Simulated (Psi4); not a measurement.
**wB97M-V/def2-TZVPP (sweep point 4) run of BPH4 (SMILES BP)**

Aim: the vertical electron affinity of BPH4 at wB97M-V/def2-TZVPP (sweep point 4), from 2 runs. Input form: a Python script.

Program for the calculation: Psi4 1.11.

## (1) The molecule

The species is BPH4 (6 atoms), meant as a singlet with charge 0. As SMILES, `BP`. The coordinates come from a GFN2-xTB relaxation.

Bond lengths: B1–P2 1.841 Å, B1–H3 1.169 Å, B1–H4 1.169 Å, P2–H5 1.378 Å, P2–H6 1.378 Å. Angles: B1–P2–H5 103.7°, B1–P2–H6 103.7°, P2–B1–H3 119.5°, P2–B1–H4 119.5°, H5–P2–H6 96.8°, H3–B1–H4 120.3°.

## (2) A single-point energy at wB97M-V/def2-TZVPP (sweep point 4)

job.py reads:

```python
import psi4

psi4.set_memory('1600 MB')
psi4.set_num_threads(1)
psi4.core.set_output_file('output.dat', False)

geom = psi4.geometry("""
0 1
B      0.00502667    -1.64020669     0.22465064
P      0.71571487     1.75512093     0.49062959
H     -1.46918647    -2.55337904     1.59290684
H      1.24576415    -2.91182229    -1.08834997
H      1.13215382     2.49264324    -1.97234495
H     -1.62945415     2.85764385     0.75250784
units bohr
symmetry c1
""")

options = {'basis': 'def2-TZVPP', 'puream': True, 'scf_type': 'pk', 'dft_radial_points': 99, 'dft_spherical_points': 590}
psi4.set_options(options)

energy_value, wavefunction = psi4.energy("wb97m-v", molecule=geom, return_wfn=True)
print(f'total energy {energy_value:.8f} hartree = {energy_value * 27.211386:.5f} eV')
```

On the command line:

```bash
python job.py
```

output.dat:

```text
[...]
  Running in c1 symmetry.
[...]
  Nuclear repulsion =   46.914828271215498
[...]
  Multiplicity = 1
[...]
  Nalpha       = 12
  Nbeta        = 12
[...]
    Number of basis functions: 129
[...]
   @RKS iter   1:  -368.46542975164238   -4.71615e-01   3.01675e-03 ADIIS/DIIS
[...]
   @RKS iter   8:  -368.54188485219169   -2.17065e-07   5.64659e-07 DIIS
[...]
    Orbital Energies [Eh]
    ---------------------
    Doubly Occupied:
       1A    -77.355734     2A     -6.909799     3A     -6.710561
       4A     -4.822972     5A     -4.821464     6A     -4.819659
       7A     -0.776105     8A     -0.605128     9A     -0.513134
      10A     -0.444894    11A     -0.442564    12A     -0.358044
[...]
  @RKS Final Energy:  -368.54188485219169
   => Energetics <=
    Nuclear Repulsion Energy =             46.9148282712154980
    One-Electron Energy =                -600.3764561896584837
    Two-Electron Energy =                 206.2863224627317607
    DFT Exchange-Correlation Energy =     -21.4653049157382654
    Empirical Dispersion Energy =           0.0000000000000000
    VV10 Nonlocal Energy =                  0.0987255192578699
    Total Energy =                       -368.5418848521916857
[...]
 Multipole Moments:
 ------------------------------------------------------------------------------------
     Multipole            Electronic (a.u.)      Nuclear  (a.u.)        Total (a.u.)
 ------------------------------------------------------------------------------------
 L = 1.  Multiply by 2.5417464519 to convert [e a0] to [Debye]
 Dipole X            :          1.0202953           -1.1723780           -0.1520827
 Dipole Y            :          0.9959679           -0.8646373            0.1313306
 Dipole Z            :          0.9012380           -1.0727861           -0.1715481
 Magnitude           :                                                    0.2642075
[...]
```

On the terminal:

```text
total energy -368.54188485 hartree = -10028.53549 eV
```

Wall time 68 s (1 thread of AMD EPYC 9R14 (Zen 4), shared host); peak memory 1.1 GiB.

## (3) The doublet anion, same level

run.py reads:

```python
import psi4

psi4.set_memory('1600 MB')
psi4.set_num_threads(1)
psi4.core.set_output_file('output.dat', False)

molecule = psi4.geometry("""
-1 2
B      0.00502667    -1.64020669     0.22465064
P      0.71571487     1.75512093     0.49062959
H     -1.46918647    -2.55337904     1.59290684
H      1.24576415    -2.91182229    -1.08834997
H      1.13215382     2.49264324    -1.97234495
H     -1.62945415     2.85764385     0.75250784
units bohr
symmetry c1
""")

psi4.set_options({
    'basis': 'def2-TZVPP',
    'reference': 'uks',
    'puream': True,
    'scf_type': 'pk',
    'dft_radial_points': 99,
    'dft_spherical_points': 590,
    'maxiter': 150,
})

E, wfn = psi4.energy("WB97M-V", return_wfn=True)
print('E =', round(E, 9))
for k, v in sorted(psi4.core.scalar_variables().items()):
    print(f'{k:45s} {v:18.10f}')
```

On the command line:

```bash
python run.py
```

output.dat:

```text
[...]
  Running in c1 symmetry.
[...]
  Nuclear repulsion =   46.914828271215498
[...]
  Multiplicity = 2
[...]
  Nalpha       = 13
  Nbeta        = 12
[...]
    Number of basis functions: 129
[...]
   @UKS iter   1:  -368.31805843968090   -3.24244e-01   4.50888e-03 DIIS/ADIIS
[...]
   @UKS iter   9:  -368.53285084764519   -1.72398e-07   5.35086e-07 DIIS
[...]
   @S^2 Observed:                7.529859592E-01
[...]
    Orbital Energies [Eh]
    ---------------------
    Alpha Occupied:
       1A    -77.135547     2A     -6.626639     3A     -6.489117
       4A     -4.602362     5A     -4.600386     6A     -4.597138
       7A     -0.555948     8A     -0.372935     9A     -0.299632
      10A     -0.218940    11A     -0.208081    12A     -0.147404
      13A      0.011803
    Alpha Virtual:
      14A      0.265998    15A      0.294057    16A      0.295341
      17A      0.320827    18A      0.337742    19A      0.366059
      20A      0.407547    21A      0.415401    22A      0.424938
      23A      0.439126    24A      0.495782    25A      0.532743
[...]
  @UKS Final Energy:  -368.53285084764519
   => Energetics <=
    Nuclear Repulsion Energy =             46.9148282712154980
    One-Electron Energy =                -605.8416293977875284
    Two-Electron Energy =                 211.8462870270697636
    DFT Exchange-Correlation Energy =     -21.5532822824798878
    Empirical Dispersion Energy =           0.0000000000000000
    VV10 Nonlocal Energy =                  0.1009455343370004
    Total Energy =                       -368.5328508476451930
[...]
 Multipole Moments:
 ------------------------------------------------------------------------------------
     Multipole            Electronic (a.u.)      Nuclear  (a.u.)        Total (a.u.)
 ------------------------------------------------------------------------------------
 L = 1.  Multiply by 2.5417464519 to convert [e a0] to [Debye]
 Dipole X            :          1.3210549           -1.1723780            0.1486769
 Dipole Y            :          2.2902743           -0.8646373            1.4256370
 Dipole Z            :          1.0328048           -1.0727861           -0.0399812
 Magnitude           :                                                    1.4339261
[...]
```

On the terminal:

```text
E = -368.532850848
CURRENT ENERGY                                   -368.5328508476
CURRENT REFERENCE ENERGY                         -368.5328508476
DD SOLVATION ENERGY                                 0.0000000000
DFT FUNCTIONAL TOTAL ENERGY                      -368.5328508476
DFT TOTAL ENERGY                                 -368.5328508476
DFT VV10 ENERGY                                     0.1009455343
DFT XC ENERGY                                     -21.5532822825
GRID ELECTRONS ALPHA                               12.9999998267
GRID ELECTRONS BETA                                12.0000000028
GRID ELECTRONS TOTAL                               24.9999998295
NUCLEAR REPULSION ENERGY                           46.9148282712
ONE-ELECTRON ENERGY                              -605.8416293978
PCM POLARIZATION ENERGY                             0.0000000000
PE ENERGY                                           0.0000000000
SCF ITERATION ENERGY                             -368.5328508476
SCF ITERATIONS                                      9.0000000000
SCF TOTAL ENERGY                                 -368.5328508476
TWO-ELECTRON ENERGY                               211.8462870271
XC GRID RADIAL POINTS                              99.0000000000
XC GRID SPHERICAL POINTS                          590.0000000000
XC GRID TOTAL POINTS                           335942.0000000000
```

Wall time 96 s (1 thread of AMD EPYC 9R14 (Zen 4), shared host); peak memory 1.2 GiB.

## (4) What came out

Level: wB97M-V/def2-TZVPP (sweep point 4).

| quantity | value |
| --- | --- |
| singlet BPH4: total energy | -368.54188 Eh |
| singlet BPH4: dipole moment | 0.67 D |
| singlet BPH4: HOMO energy | -9.74 eV |
| singlet BPH4: LUMO energy | 0.16 eV |
| singlet BPH4: HOMO–LUMO gap | 9.91 eV |
| doublet anion: total energy | -368.53285 Eh |
| doublet anion: HOMO energy (highest over α and β) | 0.32 eV |
| doublet anion: LUMO energy (lowest over α and β) | 6.51 eV |
| doublet anion: ⟨S²⟩ | 0.753 |
| vertical electron affinity (to the doublet anion) | -0.246 eV |

What this shows: The anion lies 0.25 eV (5.7 kcal/mol) above the neutral: the electron isn't bound at this level, and such a value depends on the basis. Without diffuse functions anions come out too high. The HOMO (doublet anion) lies at positive energy, 0.32 eV; only total energies tell whether the electron is bound.
